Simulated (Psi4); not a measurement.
# BPH5F (SMILES [BH3-][PH2+]F) at PBE0/def2-SVPD, part 2 of 2

Psi4 1.11. Earlier steps stand in the parts before.

## Step 3: The doublet anion

input.inp

```
memory 1600 MB

molecule geom {
  -1 2
  B
  P 1 r2
  F 2 r3 1 a3
  H 1 r4 2 a4 3 d4
  H 1 r5 4 a5 2 d5
  H 1 r6 5 a6 4 d6
  H 2 r7 3 a7 1 d7
  H 2 r8 7 a8 3 d8

  r2 = 1.898271
  r3 = 1.616609
  a3 = 111.85161
  r4 = 1.189728
  a4 = 104.55192
  d4 = 60.05579
  r5 = 1.189665
  a5 = 114.00334
  d5 = 113.44959
  r6 = 1.187194
  a6 = 113.50339
  d6 = -132.02789
  r7 = 1.395524
  a7 = 95.08155
  d7 = -131.31326
  r8 = 1.395132
  a8 = 96.7478
  d8 = 95.73775
  units angstrom
  symmetry c1
}

set {
  basis def2-SVPD
  reference uks
  puream true
  e_convergence 1e-09
  d_convergence 1e-08
  scf_type pk
  dft_radial_points 99
  dft_spherical_points 590
  maxiter 200
}

E, wfn = energy("pbe0", return_wfn=True)
print_variables()
```

Command:

```bash
$ psi4 input.inp input.out -n 1
```

input.out:

```text
Psi4 1.11 release

   => Loading Basis Set <=

    Name: DEF2-SVPD
    Role: ORBITAL
    Keyword: BASIS

         ---------------------------------------------------------
                                   SCF
                              UKS Reference
                        1 Threads,   1525 MiB Core
         ---------------------------------------------------------

  ==> Geometry <==

    Molecular point group: c1
    Full point group: C1

    Geometry (in Angstrom), charge = -1, multiplicity = 2:

       Center              X                  Y                   Z               Mass
    ------------   -----------------  -----------------  -----------------  -----------------
         B           -0.000043292470     0.417946481454    -1.678609926247    11.009305360000
         P           -0.000043292470     0.417946481454     0.219661073753    30.973761998420
         F           -0.000043292470    -1.082510673934     0.821369461367    18.998403162730
         H           -0.997885369505    -0.156863147169    -1.977537666889     1.007825032230
         H            0.997678070144    -0.157935751570    -1.975619267000     1.007825032230
         H            0.000767289881     1.561643707870    -1.997020967012     1.007825032230
         H            1.044030868631     0.874232377412     1.025390284993     1.007825032230
         H           -1.041971318648     0.874779069939     1.027177805336     1.007825032230

  Running in c1 symmetry.

  Rotational constants: A =      0.67965  B =      0.22010  C =      0.18127 [cm^-1]
  Rotational constants: A =  20375.45198  B =   6598.37385  C =   5434.42361 [MHz]
  Nuclear repulsion =  113.265936715469877

  Charge       = -1
  Multiplicity = 2
  Electrons    = 35
  Nalpha       = 18
  Nbeta        = 17

  ==> Algorithm <==

  SCF Algorithm Type is PK.
  DIIS enabled.
  MOM disabled.
  Fractional occupation disabled.
  Guess Type is SAD.
  Energy threshold   = 1.00e-09
  Density threshold  = 1.00e-08
  Integral threshold = 1.00e-12

  ==> Primary Basis <==

  Basis Set: DEF2-SVPD
    Blend: DEF2-SVPD
    Number of shells: 47
    Number of basis functions: 107
    Number of Cartesian functions: 113
    Spherical Harmonics?: true
    Max angular momentum: 2

  ==> DFT Potential <==

   => LibXC <=

    Version 7.1.2

   => Composite Functional: PBE0 <=

    PBE0 Hyb-GGA Exchange-Correlation Functional

    Deriv               =              1
    GGA                 =           TRUE
    Meta                =          FALSE

    Exchange Hybrid     =           TRUE
    MP2 Hybrid          =          FALSE

   => Exchange Functionals <=

    0.7500   Perdew, Burke & Ernzerhof

   => Exact (HF) Exchange <=

    0.2500               HF

   => Correlation Functionals <=

    1.0000   Perdew, Burke & Ernzerhof

   => LibXC Density Thresholds  <==

    XC_HYB_GGA_XC_PBEH:  1.00E-15

   => Molecular Quadrature <=

    Radial Scheme          =       TREUTLER
    Pruning Scheme         =           NONE
    Nuclear Scheme         =       TREUTLER

    Blocking Scheme        =         OCTREE
    BS radius alpha        =              1
    Pruning alpha          =              1
    Radial Points          =             99
    Spherical Points       =            590
    Total Points           =         447532
    Total Blocks           =           3199
    Max Points             =            256
    Max Functions          =            106
    Weights Tolerance      =       1.00E-15

  ==> Integral Setup <==

  Using in-core PK algorithm.
   Calculation information:
      Number of atoms:                   8
      Number of AO shells:              47
      Number of primitives:             79
      Number of atomic orbitals:       113
      Number of basis functions:       107

      Integral cutoff                 1.00e-12
      Number of threads:                 1

  Performing in-core PK
  Using 33391062 doubles for integral storage.
  We computed 627362 shell quartets total.
  Whereas there are 636756 unique shell quartets.

  ==> DiskJK: Disk-Based J/K Matrices <==

    J tasked:                  Yes
    K tasked:                  Yes
    wK tasked:                  No
    Memory [MiB]:             1000
    Schwarz Cutoff:          1E-12

  Cached 11.1% of DFT collocation blocks in 0.140 [GiB].

  Minimum eigenvalue in the overlap matrix is 3.3454948561E-04.
  Reciprocal condition number of the overlap matrix is 3.9170705246E-05.
    Using symmetric orthogonalization.

  ==> Pre-Iterations <==

  SCF Guess: Superposition of Atomic Densities via on-the-fly atomic UHF (no occupation information).

   -------------------------
    Irrep   Nso     Nmo
   -------------------------
     A        107     107
   -------------------------
    Total     107     107
   -------------------------

  ==> Iterations <==

                        Total Energy        Delta E     RMS |[F,P]|

   @UKS iter SAD:  -468.25633971101706   -4.68256e+02   0.00000e+00
   @UKS iter   1:  -468.30595049299842   -4.96108e-02   5.79369e-03 ADIIS/DIIS
   @UKS iter   2:  -468.22289577483537    8.30547e-02   7.10774e-03 ADIIS/DIIS
   @UKS iter   3:  -468.55622649737069   -3.33331e-01   9.55389e-04 ADIIS/DIIS
   @UKS iter   4:  -468.55968679007520   -3.46029e-03   4.70295e-04 ADIIS/DIIS
   @UKS iter   5:  -468.56082633142353   -1.13954e-03   8.24403e-05 DIIS
   @UKS iter   6:  -468.56087852017316   -5.21887e-05   1.86380e-05 DIIS
   @UKS iter   7:  -468.56088345180990   -4.93164e-06   8.63553e-06 DIIS
   @UKS iter   8:  -468.56088461422826   -1.16242e-06   2.12641e-06 DIIS
   @UKS iter   9:  -468.56088472873563   -1.14507e-07   6.75133e-07 DIIS
   @UKS iter  10:  -468.56088474727221   -1.85366e-08   3.10515e-07 DIIS
   @UKS iter  11:  -468.56088475331683   -6.04462e-09   1.22914e-07 DIIS
   @UKS iter  12:  -468.56088475553571   -2.21888e-09   6.14100e-08 DIIS
   @UKS iter  13:  -468.56088475596357   -4.27860e-10   1.78928e-08 DIIS
   @UKS iter  14:  -468.56088475599114   -2.75691e-11   4.45319e-09 DIIS
  Energy and wave function converged.

  ==> Post-Iterations <==

   Electrons on quadrature grid:
      Nalpha   =   18.0000004369 ; deviation = 4.369e-07
      Nbeta    =   17.0000007367 ; deviation = 7.367e-07
      Ntotal   =   35.0000011736 ; deviation = 1.174e-06

   @Spin Contamination Metric:   2.475092599E-03
   @S^2 Expected:                7.500000000E-01
   @S^2 Observed:                7.524750926E-01
   @S   Expected:                5.000000000E-01
   @S   Observed:                5.000000000E-01

    Orbital Energies [Eh]
    ---------------------

    Alpha Occupied:

       1A    -77.065392     2A    -24.574116     3A     -6.535315
       4A     -6.464034     5A     -4.607342     6A     -4.604362
       7A     -4.601389     8A     -1.015167     9A     -0.492950
      10A     -0.344021    11A     -0.313088    12A     -0.295753
      13A     -0.252887    14A     -0.190810    15A     -0.142794
      16A     -0.136317    17A     -0.132040    18A      0.093096

    Alpha Virtual:

      19A      0.164570    20A      0.192456    21A      0.221278
      22A      0.242286    23A      0.253562    24A      0.263237
      25A      0.276163    26A      0.282430    27A      0.285462
      28A      0.290936    29A      0.297812    30A      0.339891
      31A      0.340518    32A      0.364293    33A      0.379460
      34A      0.400059    35A      0.400598    36A      0.420267
      37A      0.429889    38A      0.437061    39A      0.469106
      40A      0.474489    41A      0.485647    42A      0.486595
      43A      0.518010    44A      0.525684    45A      0.527054
      46A      0.528376    47A      0.571274    48A      0.581350
      49A      0.590624    50A      0.603040    51A      0.626941
      52A      0.641763    53A      0.644862    54A      0.666417
      55A      0.670973    56A      0.718364    57A      0.822202
      58A      0.825851    59A      0.831930    60A      0.837346
      61A      0.851769    62A      0.875369    63A      0.881335
      64A      0.933959    65A      0.988508    66A      1.000467
      67A      1.003928    68A      1.086849    69A      1.091759
      70A      1.096621    71A      1.143942    72A      1.146652
      73A      1.201032    74A      1.239029    75A      1.257322
      76A      1.273163    77A      1.316826    78A      1.379860
      79A      1.460513    80A      1.496680    81A      1.732050
      82A      1.770701    83A      1.781874    84A      1.803290
      85A      1.842986    86A      1.861960    87A      1.891603
      88A      1.952971    89A      1.964248    90A      2.021444
      91A      2.085268    92A      2.152459    93A      2.153850
      94A      2.202478    95A      2.419789    96A      2.440114
      97A      2.469360    98A      2.504704    99A      2.578593
     100A      2.834265   101A      2.886278   102A      2.894892
     103A      3.568446   104A      3.576185   105A      3.591002
     106A      3.600791   107A      3.765961

    Beta Occupied:

       1A    -77.063387     2A    -24.570532     3A     -6.535696
       4A     -6.461775     5A     -4.603098     6A     -4.600876
       7A     -4.599255     8A     -1.006399     9A     -0.477599
      10A     -0.339928    11A     -0.298500    12A     -0.288730
      13A     -0.245824    14A     -0.185651    15A     -0.135593
      16A     -0.134657    17A     -0.124834

    Beta Virtual:

      18A      0.168763    19A      0.189044    20A      0.206316
      21A      0.230900    22A      0.252269    23A      0.263393
      24A      0.267116    25A      0.284400    26A      0.289499
      27A      0.291549    28A      0.292506    29A      0.303188
      30A      0.346843    31A      0.348390    32A      0.375531
      33A      0.393828    34A      0.411155    35A      0.418240
      36A      0.431050    37A      0.435891    38A      0.446252
      39A      0.475496    40A      0.478541    41A      0.490588
      42A      0.490960    43A      0.524386    44A      0.529694
      45A      0.535116    46A      0.538114    47A      0.583024
      48A      0.588153    49A      0.596630    50A      0.609732
      51A      0.635048    52A      0.649588    53A      0.653173
      54A      0.670338    55A      0.673733    56A      0.723576
      57A      0.825437    58A      0.826506    59A      0.833935
      60A      0.845055    61A      0.860881    62A      0.883371
      63A      0.890488    64A      0.943547    65A      1.002498
      66A      1.007157    67A      1.012027    68A      1.094187
      69A      1.103499    70A      1.110873    71A      1.151729
      72A      1.160589    73A      1.212683    74A      1.262035
      75A      1.270049    76A      1.279168    77A      1.320342
      78A      1.390153    79A      1.465930    80A      1.499028
      81A      1.735186    82A      1.773777    83A      1.784716
      84A      1.806405    85A      1.845746    86A      1.865602
      87A      1.894428    88A      1.960942    89A      1.970540
      90A      2.029044    91A      2.090106    92A      2.154581
      93A      2.156855    94A      2.205537    95A      2.427986
      96A      2.443870    97A      2.475569    98A      2.508362
      99A      2.583166   100A      2.836544   101A      2.887155
     102A      2.897817   103A      3.571555   104A      3.578774
     105A      3.595019   106A      3.605385   107A      3.772588

    Final Occupation by Irrep:
              A
    DOCC [    17 ]
    SOCC [     1 ]
    NA   [    18 ]
    NB   [    17 ]

  @UKS Final Energy:  -468.56088475599114

   => Energetics <=

    Nuclear Repulsion Energy =            113.2659367154698771
    One-Electron Energy =                -879.0319680438527712
    Two-Electron Energy =                 327.1796571553365993
    DFT Exchange-Correlation Energy =     -29.9745105829447986
    Empirical Dispersion Energy =           0.0000000000000000
    VV10 Nonlocal Energy =                  0.0000000000000000
    Total Energy =                       -468.5608847559911396

  UHF NO Occupations:
  HONO-2 :   16  A 1.9998614
  HONO-1 :   17  A 1.9991243
  HONO-0 :   18  A 1.0000000
  LUNO+0 :   19  A 0.0008757
  LUNO+1 :   20  A 0.0001386
  LUNO+2 :   21  A 0.0000986
  LUNO+3 :   22  A 0.0000566

Computation Completed

Properties will be evaluated at   0.000000,   0.000000,   0.000000 [a0]

Properties computed using the SCF density matrix

 Multipole Moments:

 ------------------------------------------------------------------------------------
     Multipole            Electronic (a.u.)      Nuclear  (a.u.)        Total (a.u.)
 ------------------------------------------------------------------------------------

 L = 1.  Multiply by 2.5417464519 to convert [e a0] to [Debye]
 Dipole X            :         -0.0028817            0.0025777           -0.0003040
 Dipole Y            :         -3.1365636            3.0465972           -0.0899664
 Dipole Z            :          4.1837526           -3.0300212            1.1537313
 Magnitude           :                                                    1.1572338

 ------------------------------------------------------------------------------------

	total time  =         52 seconds =       0.87 minutes

  Variable Map:
  ----------------------------------------------------------------------------
  "CURRENT ENERGY"              =>    -468.560884755991
  "CURRENT REFERENCE ENERGY"    =>    -468.560884755991
  "DD SOLVATION ENERGY"         =>       0.000000000000
  "DFT FUNCTIONAL TOTAL ENERGY" =>    -468.560884755991
  "DFT TOTAL ENERGY"            =>    -468.560884755991
  "DFT VV10 ENERGY"             =>       0.000000000000
  "DFT XC ENERGY"               =>     -29.974510582945
  "GRID ELECTRONS ALPHA"        =>      18.000000436873
  "GRID ELECTRONS BETA"         =>      17.000000736689
  "GRID ELECTRONS TOTAL"        =>      35.000001173562
  "NUCLEAR REPULSION ENERGY"    =>     113.265936715470
  "ONE-ELECTRON ENERGY"         =>    -879.031968043853
  "PCM POLARIZATION ENERGY"     =>       0.000000000000
  "PE ENERGY"                   =>       0.000000000000
  "SCF ITERATION ENERGY"        =>    -468.560884755991
  "SCF ITERATIONS"              =>      14.000000000000
  "SCF TOTAL ENERGY"            =>    -468.560884755991
  "TWO-ELECTRON ENERGY"         =>     327.179657155337
  "XC GRID RADIAL POINTS"       =>      99.000000000000
  "XC GRID SPHERICAL POINTS"    =>     590.000000000000
  "XC GRID TOTAL POINTS"        =>  447532.000000000000

  Array Variable Map:
  ----------------------------------------------------------------------------
  "CURRENT DIPOLE"              =>      -0.000303971042 ... 1.153731347007 1 by 3
  "SCF DIPOLE"                  =>      -0.000303971042 ... 1.153731347007 1 by 3
  "SCF TOTAL ENERGIES"          =>    -468.256339711017 ... -468.560884755991 1 by 15

    Psi4 run time: 0:00:52.33
```

Run time: 54 s. Hardware: 1 thread of AMD EPYC 7R43 (Zen 3), shared host; peak memory 0.62 GiB.

## Step 4: Summary of results

This closing draws on all 2 parts.

Level: PBE0/def2-SVPD.

| quantity | value |
| --- | --- |
| singlet BPH5F: total energy | -468.58236 Eh |
| singlet BPH5F: dipole moment | 3.38 D |
| singlet BPH5F: HOMO energy | -9.04 eV |
| singlet BPH5F: LUMO energy | -1.34 eV |
| singlet BPH5F: HOMO–LUMO gap | 7.70 eV |
| doublet anion: total energy | -468.56088 Eh |
| doublet anion: HOMO energy (highest over α and β) | 2.53 eV |
| doublet anion: LUMO energy (lowest over α and β) | 4.48 eV |
| doublet anion: ⟨S²⟩ | 0.752 |
| vertical electron affinity (to the doublet anion) | -0.584 eV |

**Reading.** The anion lies 0.58 eV (56.4 kJ/mol) above the neutral: the electron isn't bound at this level, and such a value depends on the basis. The HOMO (doublet anion) lies at positive energy, 2.53 eV; only total energies tell whether the electron is bound.
